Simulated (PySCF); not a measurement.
# doublet [SiH2F2]− at 6 levels

We compute a comparison of 6 runs (UHF/STO-3G, UB2PLYP/aug-cc-pVDZ, UBHLYP/aug-cc-pVDZ, UBLYP/aug-cc-pVDZ, UPBE0/aug-cc-pVDZ, USCS-MP2/aug-cc-pVDZ) of doublet [SiH2F2]−. The job is set up through a Python script.

The calculation is run with PySCF 2.14.0.

3 further runs of the same task are left out: 1 that didn't finish, 2 set aside as unsound or not needed.

## (1) The system as given

[SiH2F2]− has 5 atoms, charge -1, and is taken as a doublet. As SMILES of the parent species, `F[SiH2]F`. The coordinates come from a PBE0-D4/def2-TZVP relaxation. That shape belongs to the parent species and isn't relaxed for this state.

Bond lengths: F1–Si2 1.586 Å, Si2–F3 1.586 Å, Si2–H4 1.474 Å, Si2–H5 1.474 Å. Angles: F1–Si2–F3 108.0°, F1–Si2–H4 108.5°, F1–Si2–H5 108.5°, F3–Si2–H4 108.5°, F3–Si2–H5 108.5°, H4–Si2–H5 114.6°.

## (2) A single-point energy at UHF/STO-3G (run 1)

calc.py

```python
from pyscf import gto

system = gto.M(
    atom='''
F   -1.079010   0.538200   0.980720
Si  -0.005220  -0.000540  -0.054090
F    1.247630  -0.520590   0.766910
H   -0.590470  -1.138740  -0.786300
H    0.427070   1.121680  -0.907250
''',
    spin=1,
    basis='sto-3g',
    charge=-1,
    verbose=3,
    max_memory=1860,
)

mf = system.UHF()
mf.conv_tol = 1e-10
mf.kernel()
if not mf.converged:
    mf = mf.newton().run(mf.mo_coeff, mf.mo_occ)

energy = mf.e_tot
print('E = %.10f Eh' % energy)
```

On the command line:

```console
$ OMP_NUM_THREADS=1 python calc.py
```

The log of the run:

```text
converged SCF energy = -482.403511578181  <S^2> = 0.77639096  2S+1 = 2.0262191
E = -482.4035115782 Eh
```

It took 0.78 s on 1 thread of Arm Neoverse V1, shared host; peak memory 0.12 GiB.

## (3) A single-point energy at UB2PLYP/aug-cc-pVDZ (run 2)

start.xyz

```xyz
5
F2H2Si
F     -1.079010     0.538200     0.980720
Si    -0.005220    -0.000540    -0.054090
F      1.247630    -0.520590     0.766910
H     -0.590470    -1.138740    -0.786300
H      0.427070     1.121680    -0.907250
```

run.py

```python
from pyscf import gto, dft, mp

system = gto.M(
    atom='start.xyz',
    basis='aug-cc-pvdz',
    spin=1,
    charge=-1,
    max_memory=1860,
    verbose=4,
)

calc0 = dft.UKS(system)
calc0.xc = '0.53*HF + 0.47*B88, 0.73*LYP'
calc0.grids.level = 5
calc0.conv_tol = 1e-10
calc0.kernel()
if not calc0.converged:
    calc0 = calc0.newton().run(calc0.mo_coeff, calc0.mo_occ)

pt = mp.MP2(calc0, frozen=7).run()
etot = calc0.e_tot + 0.27 * pt.e_corr
print('PT2 part  %.8f' % (0.27 * pt.e_corr))
print('E = %.10f Eh' % etot)
```

On the command line:

```console
$ OMP_NUM_THREADS=1 python run.py
```

The log of the run:

```text
PySCF version 2.14.0

[... 54 lines left out ...]
[... the frontier-level lines of each cycle are left out ...]
[... 3 lines left out ...]
[... 126 lines left out ...]
converged SCF energy = -490.046522842269  <S^2> = 0.75015701  2S+1 = 2.000157
[... 1 line left out ...]
******** <class 'pyscf.mp.ump2.UMP2'> ********
nocc = (np.int64(11), np.int64(10)), nmo = (84, 84)
frozen orbitals 7
E(UMP2) = -490.671935836777  E_corr = -0.625412994508158
E(SCS-UMP2) = -490.655026419495  E_corr = -0.608503577225381
E_corr(same-spin) = -0.16383694175124
E_corr(oppo-spin) = -0.461576052756917
PT2 part  -0.16886151
E = -490.2153843508 Eh
```

It took 58 s on 1 thread of Arm Neoverse V1, shared host; peak memory 0.46 GiB.

Runs 3 to 5 aren't shown in full; the table further down has their settings and results.

## (4) The energy at USCS-MP2/aug-cc-pVDZ (run 6)

input.py

```python
from pyscf import gto, scf, mp

mol = gto.M(
    atom='''
F     -1.079010     0.538200     0.980720
Si    -0.005220    -0.000540    -0.054090
F      1.247630    -0.520590     0.766910
H     -0.590470    -1.138740    -0.786300
H      0.427070     1.121680    -0.907250
''',
    basis='aug-cc-pvdz',
    charge=-1,
    verbose=3,
    spin=1,
    max_memory=1860,
)

mf = scf.UHF(mol)
mf.conv_tol = 1e-10
mf.kernel()
if not mf.converged:
    mf = mf.newton().run(mf.mo_coeff, mf.mo_occ)

pt = mp.MP2(mf, frozen=7).run()
etot = mf.e_tot + 1.2 * pt.e_corr_os + pt.e_corr_ss / 3
print('E = %.10f Eh' % etot)
```

On the command line:

```console
$ OMP_NUM_THREADS=1 python input.py
```

The log of the run:

```text
converged SCF energy = -489.073937383833  <S^2> = 0.75031748  2S+1 = 2.0003175
E(UMP2) = -489.590520353021  E_corr = -0.516582969188215
E(SCS-UMP2) = -489.578296465662  E_corr = -0.504359081828864
E = -489.5782964657 Eh
```

Run time: 4.5 s. Hardware: 1 thread of Arm Neoverse V1, shared host; peak memory 0.22 GiB.

## (5) All runs side by side

```csv
run,level,frozen core orbitals,integration grid,energy (Eh),HOMO energy (eV),LUMO energy (eV),⟨S²⟩,wall time
1,UHF/STO-3G,–,–,-482.403512,12.27,22.60,0.776,0.78 s
2,UB2PLYP/aug-cc-pVDZ,7,5,-490.215384,1.81,3.18,0.750,58 s
3,UBHLYP/aug-cc-pVDZ,–,5,-490.401782,1.83,3.11,0.750,81 s
4,UBLYP/aug-cc-pVDZ,–,5,-490.455477,2.05,2.46,0.750,24 s
5,UPBE0/aug-cc-pVDZ,–,5,-490.161825,1.94,2.83,0.750,25 s
6,USCS-MP2/aug-cc-pVDZ,7,–,-489.578296,1.16,3.94,0.750,4.5 s
```

## (6) Results

| quantity | value |
| --- | --- |
| run 6: total energy | -489.57830 Eh |
| run 6: HOMO energy (Hartree–Fock orbitals) (highest over α and β) | 1.16 eV |
| run 6: LUMO energy (Hartree–Fock orbitals) (lowest over α and β) | 3.94 eV |
| run 6: correlation energy (7 core orbitals frozen) | -504.4 mEh |
| run 6: ⟨S²⟩ of the reference determinant | 0.750 |

In words: Totals of different functionals can't be ranked against each other. In runs 1, 2, 3, 4, 5, 6 the HOMO lies above zero, so the outermost electron may be held by the basis alone. In run 1 the basis is minimal, so the values are rough. All runs together took 3.2 min, the longest 81 s.
